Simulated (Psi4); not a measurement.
# TPSS/aug-cc-pVDZ (density fitting with cc-pvtz-jkfit, sweep point 4) run of BH2Cl (SMILES BCl)

Aim: the vertical singlet–triplet gap of BH2Cl at TPSS/aug-cc-pVDZ (density fitting with cc-pvtz-jkfit, sweep point 4), from 2 runs. 

The results are computed with Psi4 1.11.

4 further runs of the same task are left out: 4 that didn't finish.

## Step 1: The structure to begin with

The species is BH2Cl (4 atoms), meant as a singlet with charge 0. SMILES: `BCl`. The coordinates come from a PBE0-D4/def2-TZVP relaxation.

Bond lengths: B1–Cl2 1.733 Å, B1–H3 1.190 Å, B1–H4 1.190 Å. Angles: Cl2–B1–H3 118.1°, Cl2–B1–H4 118.1°, H3–B1–H4 123.7°.

## Step 2: A single-point energy at TPSS/aug-cc-pVDZ (density fitting with cc-pvtz-jkfit, sweep point 4)

Contents of job.inp:

```
memory 1.6 GB

molecule {
  0 1
  B     -0.22053104     0.04100706    -0.14229638
  Cl     2.57947616    -0.74700874     1.36287048
  H     -2.09041504    -1.05730177     0.45429016
  H     -0.16365028     1.64935296    -1.71322570
  units bohr
  symmetry c1
}

set basis aug-cc-pVDZ
set reference rks
set puream true
set scf_type df
set dft_radial_points 99
set dft_spherical_points 590
set df_basis_scf cc-pvtz-jkfit

energy("tpss")
```

Launch:

```bash
$ psi4 -n 1 job.inp job.out
```

job.out:

```text
[...]
  Running in c1 symmetry.
[...]
  Nuclear repulsion =   37.783015980830257
[...]
  Multiplicity = 1
[...]
  Nalpha       = 12
  Nbeta        = 12
[...]
    Number of basis functions: 68
[...]
   @DF-RKS iter   1:  -486.17788055419970   -2.33563e-01   6.03057e-03 DIIS/ADIIS
[...]
   @DF-RKS iter   7:  -486.30443245832339   -1.59511e-07   7.97470e-07 DIIS
[...]
    Orbital Energies [Eh]
    ---------------------
    Doubly Occupied:
       1A   -101.020791     2A     -9.260262     3A     -7.036926
       4A     -7.033177     5A     -7.029083     6A     -6.660897
       7A     -0.795332     8A     -0.483921     9A     -0.371692
      10A     -0.367786    11A     -0.329186    12A     -0.273356
[...]
  @DF-RKS Final Energy:  -486.30443245832339
   => Energetics <=
    Nuclear Repulsion Energy =             37.7830159808302568
    One-Electron Energy =                -744.3088309098874333
    Two-Electron Energy =                 253.2989639740043799
    DFT Exchange-Correlation Energy =     -33.0775815032705580
    Empirical Dispersion Energy =           0.0000000000000000
    VV10 Nonlocal Energy =                  0.0000000000000000
    Total Energy =                       -486.3044324583233902
[...]
 Multipole Moments:
 ------------------------------------------------------------------------------------
     Multipole            Electronic (a.u.)      Nuclear  (a.u.)        Total (a.u.)
 ------------------------------------------------------------------------------------
 L = 1.  Multiply by 2.5417464519 to convert [e a0] to [Debye]
 Dipole X            :          2.0756937           -2.2620037           -0.1863100
 Dipole Y            :         -0.5840315            0.6365030            0.0524715
 Dipole Z            :          1.1156390           -1.2158337           -0.1001946
 Magnitude           :                                                    0.2179533
[...]
```

It took 14 s on 1 thread of Intel Xeon Platinum 8375C at 2.90GHz (Ice Lake), shared host; peak memory 1.4 GiB.

## Step 3: The triplet, same level

Contents of input.inp:

```
memory 1600 mb

molecule {
  0 3
  B     -0.22053104     0.04100706    -0.14229638
  Cl     2.57947616    -0.74700874     1.36287048
  H     -2.09041504    -1.05730177     0.45429016
  H     -0.16365028     1.64935296    -1.71322570
  units au
  symmetry c1
}

set {
  basis                aug-cc-pVDZ
  reference            uks
  puream               true
  scf_type             df
  dft_radial_points    99
  dft_spherical_points 590
  df_basis_scf         cc-pvtz-jkfit
  maxiter              150
}

energy_value, wavefunction = energy('tpss', return_wfn=True)
print_variables()
```

Launch:

```bash
$ psi4 -i input.inp -o input.out -n 1
```

input.out:

```text
[...]
  Running in c1 symmetry.
[...]
  Nuclear repulsion =   37.783015980830257
[...]
  Multiplicity = 3
[...]
  Nalpha       = 13
  Nbeta        = 11
[...]
    Number of basis functions: 68
[...]
   @DF-UKS iter   1:  -485.82460228112507    1.19716e-01   9.32242e-03 ADIIS/DIIS
[...]
   @DF-UKS iter   9:  -486.14119128491069   -7.77075e-08   9.50405e-07 DIIS
[...]
   @S^2 Observed:                2.003829060E+00
[...]
    Orbital Energies [Eh]
    ---------------------
    Alpha Occupied:
       1A   -101.071385     2A     -9.307723     3A     -7.087322
       4A     -7.081496     5A     -7.075854     6A     -6.615854
       7A     -0.832955     8A     -0.509840     9A     -0.411137
      10A     -0.391168    11A     -0.354269    12A     -0.326518
      13A     -0.123380
    Alpha Virtual:
      14A     -0.006914    15A      0.003531    16A      0.014394
      17A      0.022199    18A      0.045053    19A      0.060527
      20A      0.067575    21A      0.089160    22A      0.092785
      23A      0.099699    24A      0.112832    25A      0.127742
[...]
  @DF-UKS Final Energy:  -486.14119128491069
   => Energetics <=
    Nuclear Repulsion Energy =             37.7830159808302568
    One-Electron Energy =                -743.6023487889793842
    Two-Electron Energy =                 252.6948663774909676
    DFT Exchange-Correlation Energy =     -33.0167248542524661
    Empirical Dispersion Energy =           0.0000000000000000
    VV10 Nonlocal Energy =                  0.0000000000000000
    Total Energy =                       -486.1411912849106898
[...]
 Multipole Moments:
 ------------------------------------------------------------------------------------
     Multipole            Electronic (a.u.)      Nuclear  (a.u.)        Total (a.u.)
 ------------------------------------------------------------------------------------
 L = 1.  Multiply by 2.5417464519 to convert [e a0] to [Debye]
 Dipole X            :          2.4808896           -2.2620037            0.2188859
 Dipole Y            :         -0.6981692            0.6365030           -0.0616662
 Dipole Z            :          1.3335738           -1.2158337            0.1177401
 Magnitude           :                                                    0.2560791
[...]
```

Wall time 32 s (1 thread of Intel Xeon Platinum 8375C at 2.90GHz (Ice Lake), shared host); peak memory 1.4 GiB.

## Step 4: Results

Level: TPSS/aug-cc-pVDZ (density fitting with cc-pvtz-jkfit, sweep point 4).

| quantity | value |
| --- | --- |
| singlet: total energy | -486.30443 Eh |
| singlet: dipole moment | 0.55 D |
| singlet: HOMO energy | -7.44 eV |
| singlet: LUMO energy | -2.63 eV |
| singlet: HOMO–LUMO gap | 4.81 eV |
| triplet: total energy | -486.14119 Eh |
| triplet: dipole moment | 0.65 D |
| triplet: HOMO energy (highest over α and β) | -3.36 eV |
| triplet: ⟨S²⟩ | 2.004 |
| vertical energy of the triplet above the singlet | 4.442 eV |

At this shape the triplet lies 4.44 eV (429 kJ/mol) above the singlet.
